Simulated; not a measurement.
# CH7NSi (built from SMILES C[SiH2]N): a barrier at many levels of theory

Aim: the barrier and energy of one elementary step (N2–H4 formed, Si1–N2 loosened, C3–H4 broken) from LDA up to coupled cluster, on fixed structures, to see where each rung fails.

Method: single points in def2-TZVPP on PBE0-D4/def2-TZVP structures; program: unnamed code, Gaussian basis.

Levels: SPW92, PBE-D4, BLYP-D4, r2SCAN-D4, B97M-V, PBE0-D4, B3LYP-D4, r2SCAN0-D4, BHLYP-D4, CAM-B3LYP-D4, wB97X-V, wB97M-V, B2PLYP, PBE-QIDH, RPA on PBE, Hartree-Fock, MP2, CCSD, CCSD(T). The reference is CCSD(T) at the basis limit, from triple and quadruple zeta. Zero-point energies come from PBE0-D4 vibrations.

Cores are frozen in the correlated methods. B3LYP uses VWN-RPA correlation. B2PLYP carries no dispersion term here.

43 further runs of the same task are left out: 1 that didn't finish, 42 set aside as unsound or not needed.

**1. The three structures**

Charge 0, multiplicity 1. The folders r, ts and p hold the start, the saddle and the end; their coordinates stand in the first inputs.

| pair | r (Å) | ts (Å) | p (Å) |
| --- | --- | --- | --- |
| N2–H4 | 3.160 | 1.191 | 1.017 |
| Si1–N2 | 1.724 | 1.897 | 2.100 |
| C3–H4 | 1.092 | 1.707 | 2.981 |

**2. SPW92/def2-TZVPP**

Input file r/in.yaml:

```yaml
crystal:
  periodic: [false, false, false]
  atoms:
    - {symbol: Si, position_ang: [-0.451622, 0.144398, 0.474793]}
    - {symbol: N, position_ang: [0.741775, 1.387850, 0.419915]}
    - {symbol: C, position_ang: [0.001367, -1.208050, -0.725820]}
    - {symbol: H, position_ang: [0.979366, -1.630536, -0.486322]}
    - {symbol: H, position_ang: [-1.841274, 0.597897, 0.152874]}
    - {symbol: H, position_ang: [-0.469117, -0.349768, 1.878759]}
    - {symbol: H, position_ang: [0.936856, 1.854970, -0.451643]}
    - {symbol: H, position_ang: [0.806152, 2.037893, 1.186956]}
    - {symbol: H, position_ang: [-0.740370, -2.010360, -0.700208]}
    - {symbol: H, position_ang: [0.036967, -0.824394, -1.749203]}
basis:
  gaussian: {orbitals: def2-TZVPP}
hamiltonian: {xc: lda}
```

Input file ts/in.yaml:

```yaml
crystal:
  periodic: [false, false, false]
  atoms:
    - {symbol: Si, position_ang: [-0.810633, 0.033819, 0.317094]}
    - {symbol: N, position_ang: [0.821767, 0.998753, 0.248718]}
    - {symbol: C, position_ang: [-0.092836, -1.266400, -0.664284]}
    - {symbol: H, position_ang: [1.014143, -0.000045, -0.371630]}
    - {symbol: H, position_ang: [-1.782654, 1.008625, -0.249747]}
    - {symbol: H, position_ang: [-1.034887, -0.114417, 1.781296]}
    - {symbol: H, position_ang: [0.860532, 1.860079, -0.287280]}
    - {symbol: H, position_ang: [1.369641, 1.097103, 1.097707]}
    - {symbol: H, position_ang: [0.101114, -2.224882, -0.185078]}
    - {symbol: H, position_ang: [-0.446087, -1.392734, -1.686697]}
basis:
  gaussian: {orbitals: def2-TZVPP}
hamiltonian: {xc: lda}
```

Input file p/in.yaml:

```yaml
crystal:
  periodic: [false, false, false]
  atoms:
    - {symbol: Si, position_ang: [-0.786579, -0.125380, 0.219136]}
    - {symbol: N, position_ang: [0.909979, 1.110328, 0.277991]}
    - {symbol: C, position_ang: [-0.484572, -1.552774, -0.677066]}
    - {symbol: H, position_ang: [1.570779, 0.569182, -0.274681]}
    - {symbol: H, position_ang: [-1.620214, 0.969142, -0.349895]}
    - {symbol: H, position_ang: [-0.867878, -0.161485, 1.705326]}
    - {symbol: H, position_ang: [0.782636, 2.018839, -0.159624]}
    - {symbol: H, position_ang: [1.295371, 1.246191, 1.208615]}
    - {symbol: H, position_ang: [-0.119104, -2.459069, -0.208574]}
    - {symbol: H, position_ang: [-0.680319, -1.615072, -1.741127]}
basis:
  gaussian: {orbitals: def2-TZVPP}
hamiltonian: {xc: lda}
```

One command serves all of them, each in its own folder.

Command:

```
$ dft run in.yaml --threads 2 --pin off --events-out ev --progress --plain --max-ram 4352MiB
```

The runs that follow: PBE-D4/def2-TZVPP; BLYP-D4/def2-TZVPP; r2SCAN-D4/def2-TZVPP; B97M-V/def2-TZVPP; PBE0-D4/def2-TZVPP; B3LYP-D4/def2-TZVPP; r2SCAN0-D4/def2-TZVPP; BHLYP-D4/def2-TZVPP; CAM-B3LYP-D4/def2-TZVPP; wB97X-V/def2-TZVPP; wB97M-V/def2-TZVPP; B2PLYP/def2-TZVPP; PBE-QIDH/def2-TZVPP; RPA on PBE/def2-TZVPP; CCSD(T)/def2-TZVPP; MP2/def2-QZVPP; Vibrations of the start structure; Vibrations of the end structure.

Before running it: what results should come out? Wanted: barrier, CCSD(T)/CBS; reverse barrier, CCSD(T)/CBS; step energy, CCSD(T)/CBS; barrier with zero-point energy; step energy with zero-point energy; imaginary mode at the saddle; largest T1 diagnostic.

As calculated:

| quantity | value |
| --- | --- |
| barrier, CCSD(T)/CBS | 276.2 kJ/mol |
| reverse barrier, CCSD(T)/CBS | 44.2 kJ/mol |
| step energy, CCSD(T)/CBS | +232.0 kJ/mol |
| barrier with zero-point energy | 263.0 kJ/mol |
| step energy with zero-point energy | +230.6 kJ/mol |
| imaginary mode at the saddle | 1223i cm⁻¹ |
| largest T1 diagnostic | 0.012 |

Among the functionals PBE-QIDH lands nearest to CCSD(T)/CBS (+0.2 kJ/mol) and SPW92 farthest (-51.7 kJ/mol). Mean unsigned error by rung: LDA 51.7, GGA 29.5, meta-GGA 10.4, hybrid 10.2, range-separated hybrid 3.8, double hybrid 1.2 kJ/mol. PBE-D4 gives a barrier 35.3 kJ/mol too low, outside chemical accuracy (1 kcal/mol, 4.2 kJ/mol). Every functional without exact exchange puts the forward barrier too low. The barrier rises with the share of exact exchange, from BLYP-D4 through B3LYP-D4 to BHLYP-D4 (-23.6, -6.9, +17.3 kJ/mol). Hartree-Fock, with no correlation, is off by +56.9 kJ/mol. Zero-point motion lowers the barrier by 13.2 kJ/mol. The end structure keeps an imaginary mode: no true minimum.

Timing: 98 of the runs behind this (inputs of 4 to 10 atoms) took 0.15 to 88 s of wall time each (median 2.4 s), on 2 threads of Arm Neoverse V2. Among them: PBE-D4/def2-TZVPP (5 runs, 4 to 10 atoms), 0.2 to 1.8 s each; BHLYP-D4/def2-TZVPP (5 runs, 4 to 10 atoms), 0.25 to 2.2 s each; r2SCAN0-D4/def2-TZVPP (5 runs, 4 to 10 atoms), 0.55 to 4.2 s each; wB97X-V/def2-TZVPP (5 runs, 4 to 10 atoms), 0.7 to 7 s each; MP2/def2-QZVPP (4 runs, 6 to 10 atoms), 3.7 to 17 s each; PBE0-D4/def2-TZVP vibrational analysis (5 runs, 4 to 10 atoms), 3.3 to 88 s each. This isn't a like-for-like benchmark. The hosts were shared with other jobs. The program was a development build.
